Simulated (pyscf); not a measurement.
CH₄ (SMILES C) + HO–InH₂ (SMILES [OH][InH2]) → H₃C–InH₂ (SMILES [CH3][InH2]) + H₂O (SMILES O), a four-centre exchange (singlet surface; C–H, In–O broken, C–In, H–O formed). PySCF, gas phase, ωB97X-D3(BJ)/def2-SVP geometries. Correlated levels are frozen-core, on RHF or UHF. ΔMP2 is the change of the MP2 total energy from the triple- to the quadruple-zeta basis. Energies in kcal/mol from the separated reactants.

Small-basis levels: PySCF, no dispersion term, spherical d functions. 

Problem. In single points B3LYP/6-31G*+LANL2DZ puts the saddle at 32.0 kcal/mol and the reaction energy at +27.3 kcal/mol. Should these be trusted to within a few kcal/mol? Compare with CCSD(T)/def2-TZVPP + ΔMP2(QZVPP).

Solution. CCSD(T)/def2-TZVPP + ΔMP2(QZVPP) gives ΔE‡ = 28.3 kcal/mol and ΔE = +15.8 kcal/mol. B3LYP/6-31G*+LANL2DZ lies 3.7 kcal/mol over it in the barrier and 11.5 kcal/mol over it in the reaction energy, so on this step it does not hold to within 3.0 kcal/mol. CCSD(T)/def2-TZVPP + ΔMP2(QZVPP) has limits of its own. On the product side the descent ends in an adduct with a In–O contact, 13.4 kcal/mol under the separated species and 24.3 kcal/mol under the saddle at ωB97X-D3(BJ)/def2-TZVP. What is counted as broken (In–O) persists as a longer contact in the product adduct; parting that adduct is a step of its own. This is the saddle that the search found; another between the same sides may lie lower. The CCSD(T) − MP2 part came from the unnamed code, without density fitting, on the same reference. The frozen core leaves the outer d or s,p core shells of the metals and heavy elements correlated in the MP2 and CC values, and def2-TZVPP describes them poorly, which can shift differences by a few kcal/mol. In the def2 sets elements past Kr carry core potentials, without spin-orbit coupling.
